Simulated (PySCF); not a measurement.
C3H9N, charge -1, doublet, at the geometry of the source list (a state made from the parent by changing its charge; the spin is typed, not shown lowest) (in this run its highest filled SCF level lies above zero, so its values depend strongly on the basis, on diffuse functions most of all). Base run: B3LYP/6-31G* (PySCF).

Here is a job for PySCF.
```python
from pyscf import gto, scf, dft, solvent

mol = gto.Mole()
mol.atom = '''
    C    -0.35560000    1.30110000    0.28580000
    N    -0.13830000   -0.12010000    0.43680000
    C     1.26410000   -0.45470000    0.31910000
    C    -0.94200000   -0.87640000   -0.49940000
    H    -0.06920000    1.67410000   -0.71200000
    H     0.22820000    1.83590000    1.03440000
    H    -1.41010000    1.52120000    0.44790000
    H     1.68130000   -0.20620000   -0.67080000
    H     1.39270000   -1.52280000    0.49050000
    H     1.82580000    0.08880000    1.07780000
    H    -0.68580000   -0.66290000   -1.55040000
    H    -0.79780000   -1.94030000   -0.31680000
    H    -1.99310000   -0.63780000   -0.34290000
'''
mol.basis = '6-31g*'
mol.charge = -1
mol.spin = 1
mol.verbose = 4
mol.build()

mf = dft.UKS(mol)
mf.xc = 'b3lyp'
mf.kernel()
mf.analyze()
```

Each row names what was changed in the base input (with any setting that the change needs).

```tsv
change	ΔE vs base (kJ/mol)
base	0.00
model = IEF-PCM; solvent = toluene	-132.2
model = IEF-PCM; solvent = acetonitrile	-226.3
model = ddCOSMO; solvent = acetonitrile	-218.1
model = IEF-PCM; solvent = 2-propanol	-220.4
model = IEF-PCM; solvent = acetonitrile; vdw_scale = 1.1	-226.5
model = IEF-PCM; solvent = dichloromethane	-205.7
model = C-PCM; solvent = acetonitrile	-226.6
model = SS(V)PE; solvent = acetonitrile	-208.2
model = IEF-PCM; solvent = chloroform	-181.5
model = COSMO; solvent = acetonitrile	-223.4
model = IEF-PCM; solvent = acetonitrile; r_probe = 0.5	-203.7
```

The base is the gas phase, so ΔE is the electrostatic part of solvation at a fixed geometry, without cavity and dispersion terms.

Open shells are given as the SCF converged; they aren't shown to be the lowest states, and a large step between rows can be another state.

The gas-phase anion may not be bound at this level, which the solvent then changes.
